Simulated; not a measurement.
Isomers of C₄H₁₁N, relaxed with PBE0-D4/def2-TZVP; electronic energies, one conformer each and not always the lowest. Functionals use def2-TZVPP; CBS adds triple-zeta CCSD(T) − MP2 to the MP2 limit of def2-TZVPP and def2-QZVPP.

Order them by energy at frozen-core CCSD(T)/CBS, lowest first. (Best estimate.)
A. `CC(C)(C)N`
B. `CCN(C)C`
C. `CC(C)CN`
D. `CNC(C)C`

A (0.0 kJ/mol), C (19.4 kJ/mol), D (45.7 kJ/mol), B (72.2 kJ/mol).

How do B3LYP, HF/CBS(def2), MP2/CBS(def2), r2SCAN-D4 place them (kJ/mol, against `CC(C)(C)N`)? (Best estimate.)

Computed: 
```csv
isomer,B3LYP,HF/CBS(def2),MP2/CBS(def2),r2SCAN-D4
`CNC(C)C`,34.1,34.5,49.3,42.4
`CC(C)CN`,12.2,12.9,21.6,18.1
`CCN(C)C`,58.1,60.5,75.9,67.5
```

B3LYP here is the variant with VWN-RPA as its local correlation; programs differ in this.

Wall-clock times of runs on species here: CCSD(T)/def2-TZVPP single point (4 runs), 7.5 s to 16 min each. They ran on 2 to 4 threads (processor not recorded), plus one NVIDIA H100 GPU for one of the runs. Some shared GPUs; development build.
